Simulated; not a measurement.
System: rutile PbO2. Method: revPBE (plane waves, PAW).

Run with plane-wave cutoff 520 eV, 12×12×16 k mesh (along the axes of the cell as run), Fermi–Dirac smearing 0.05 eV, scalar-relativistic PAW data made under PBE.

The cell is scaled about its equilibrium volume:

Shape and atoms are relaxed at each volume.

```
V (Å³/atom)  P (GPa)  smallest gap on the k mesh (eV)  c (Å)  a (Å)
-----------  -------  -------------------------------  -----  -----
14.570          4.40                            0.027  3.444  5.038
14.874          2.03                            0.019  3.448  5.087
15.177          0.00                            0.012  3.450  5.137
15.481         -1.76                            0.002  3.452  5.187
15.784         -3.25                            0.000  3.453  5.237
```

Note: the bulk modulus comes from volumes at which shape and atoms were relaxed.

The gaps in the table are too small for this k mesh to settle: bands can touch or cross between its points, so the values show neither that a true gap is open nor at which volume one closes. Spin–orbit coupling is not included, and it can change splittings of this size.
